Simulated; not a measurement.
in.yaml

```yaml
crystal:
  periodic: [false, false, false]
  atoms:
    - {symbol: F, position_ang: [0.000000, 0.000000, -1.413044]}
    - {symbol: C, position_ang: [0.000000, 0.000000, -0.136834]}
    - {symbol: Si, position_ang: [0.000000, 0.000000, 1.549877]}
basis:
  gaussian: {orbitals: "6-31++G**", fitting: {mean_field: def2-universal-jkfit}}
total_charge: 1
magnetization: {spin_polarized: true, initial_magnetization: 0}
hamiltonian: {xc: {name: r2SCAN}}
correlation: {method: ccsd, electrons: outside_noble_gas}
```

```sh
$ dft run in.yaml --threads 1 --pin off --events-out ev --progress --plain --max-ram 2393MiB
```

**Question.** Roughly how long does this take on 1 thread of Arm Neoverse V2, shared host, and how much host memory?

**Answer.** 24 s wall and 0.15 GiB.

```
280 factors; integrals over basis functions are off by at most 1.1e-1 eV
mean field evaluation 1: about -11569.5255 eV, gradient 7.8e1 eV
mean field evaluation 2: about -11569.5203 eV, gradient 7.8e1 eV
mean field evaluation 4: about -11598.8815 eV, gradient 5.7e1 eV
mean field evaluation 8: about -11614.1316 eV, gradient 2.6e0 eV
mean field evaluation 16: about -11615.2269 eV, gradient 2.5e-3 eV
mean field evaluation 32: about -11615.2263 eV, gradient 5.0e-3 eV
mean field evaluation 64: about -11614.1617 eV, gradient 8.4e-3 eV
mean field evaluation 96: about -11614.1809 eV, gradient 6.5e-1 eV
mean field evaluation 128: about -11592.9512 eV, gradient 1.7e1 eV
mean field evaluation 160: about -11597.6699 eV, gradient 1.6e1 eV
mean field -11615.22627152 eV, -426.8516923952 hartree, gradient 1.8e-6 eV, S^2 1.006086; 9 other end points of the search recorded, 0 dependent functions left out
7 core orbitals not correlated: weight in the atoms' cores, before any rotation towards them, 1.000 or more for the frozen orbitals, at most 0.000 for the correlated occupied ones
reference -11585.47581796 eV, -425.7583833926 hartree; 7, 7 occupied and 47, 47 virtual orbitals, 280 factors
second order -9.61741653 eV of doubles, -0.45924466 eV of singles
cycle   1  -9.46213926 eV  change    5.9e-1 eV  update   1.4e-1
cycle   2  -9.95921592 eV  change   -5.0e-1 eV  update   7.1e-2
cycle   3  -10.09253067 eV  change   -1.3e-1 eV  update   2.1e-2
cycle   4  -10.10333003 eV  change   -1.1e-2 eV  update   1.1e-2
cycle   5  -10.10900478 eV  change   -5.7e-3 eV  update   8.6e-3
cycle   6  -10.12036549 eV  change   -1.1e-2 eV  update   5.9e-3
cycle   7  -10.12424464 eV  change   -3.9e-3 eV  update   2.8e-3
cycle   8  -10.12545821 eV  change   -1.2e-3 eV  update   1.2e-3
cycle   9  -10.12622953 eV  change   -7.7e-4 eV  update   4.9e-4
cycle  10  -10.12610020 eV  change    1.3e-4 eV  update   2.0e-4
cycle  11  -10.12612219 eV  change   -2.2e-5 eV  update   6.5e-5
cycle  12  -10.12612591 eV  change   -3.7e-6 eV  update   2.7e-5
cycle  13  -10.12613382 eV  change   -7.9e-6 eV  update   1.0e-5
WARN: the results are in doubt because among natural orbitals full CI differs from the method by +0.704 eV
Total energy: -11595.60195178 eV, -426.1305119468 hartree
In doubt: among natural orbitals full CI differs from the method by +0.704 eV
```
